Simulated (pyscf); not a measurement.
This saddle point was located with ωB97X-D3(BJ)/def2-SVP in PySCF.

```
In
C 1 2.1427
H 2 1.1000 1 109.58
H 2 1.1002 3 108.59 1 -120.98
H 2 1.1007 3 108.55 4 -117.65
C 1 2.1447 2 137.40 3 -173.93
H 6 1.1003 1 109.90 2 -179.04
H 6 1.1005 7 108.64 1 121.13
H 6 1.1008 7 108.39 8 117.41
C 1 2.3661 2 107.81 3 40.68
H 10 1.1018 1 120.57 2 -176.94
H 10 1.1019 11 109.17 1 -150.06
H 10 1.1078 11 105.90 12 -113.17
H 10 1.5488 11 93.74 13 -154.79
S 14 1.5846 10 171.38 11 118.00
H 15 1.3475 14 92.59 10 -87.52
```

Surface: singlet, charge 0. Lowest wavenumbers (cm⁻¹): 1261i, 46, 57, 60, 84.

**Question.** Which two sides does it connect, and which bonds change?

**Answer.** H₃C–In(CH₃)–CH₃ + H₂S ⇌ methane (CH₄) + H₃C–In(CH₃)–SH, a four-centre exchange read from left to right: C–In, H–S broken and C–H, In–S formed. At ωB97M-D3(BJ)/def2-TZVP it lies +11.5 kcal/mol from the left side and +43.6 kcal/mol from the right (each side as separated species at their lowest structures found; that of H₃C–In(CH₃)–SH keeps a small imaginary mode, 27i cm⁻¹, so it is not a strict minimum). On the reactant side the descent ends in an adduct with a In–S contact, 11.4 kcal/mol under the separated species and 18.6 kcal/mol under the saddle at ωB97X-D3(BJ)/def2-TZVP. What is counted as formed (In–S) is already present as a longer contact in the reactant adduct; forming that adduct is a step of its own. At ωB97X-D3(BJ)/def2-TZVP the barrier from the zero used here is 7.2 kcal/mol. One saddle was located; it need not be the lowest between these sides. Elements past Kr carry the def2 core potentials, without spin-orbit coupling.
